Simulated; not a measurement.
We consider chalcopyrite AgInSe₂, described by PBE (PAW).

Run with plane-wave cutoff 520 eV, 8×8×8 k mesh, Fermi–Dirac smearing 0.01 eV, no spin polarisation, scalar-relativistic PAW data made under PBE.

Cell (relaxed at this level):

```yaml
crystal:
  lattice:
    - [-3.09719, 3.09719, 6.03535]
    - [3.09719, -3.09719, 6.03535]
    - [3.09719, 3.09719, -6.03535]
  atoms:
    - { symbol: Ag, position: [0.00000, 0.00000, 0.00000] }
    - { symbol: Ag, position: [0.75000, 0.25000, 0.50000] }
    - { symbol: Se, position: [0.37500, 0.37879, 0.50379] }
    - { symbol: Se, position: [0.62121, 0.12500, 0.99621] }
    - { symbol: Se, position: [0.87500, 0.87121, 0.49621] }
    - { symbol: Se, position: [0.12879, 0.62500, 0.00379] }
    - { symbol: In, position: [0.50000, 0.50000, 0.00000] }
    - { symbol: In, position: [0.25000, 0.75000, 0.50000] }
```

Give the computed bulk modulus.


bulk modulus: 44.8 GPa

Note: the bulk modulus is −V dP/dV from two relaxed cells at ±2 % in volume; the relaxation could not lower the start's symmetry, so the cell can be a saddle point above a distorted one; the volume lies 7 % above that of the published cell.

Spin–orbit coupling is not included.

Static lattice: no zero-point or thermal effects.

The program is a code for electronic structure.
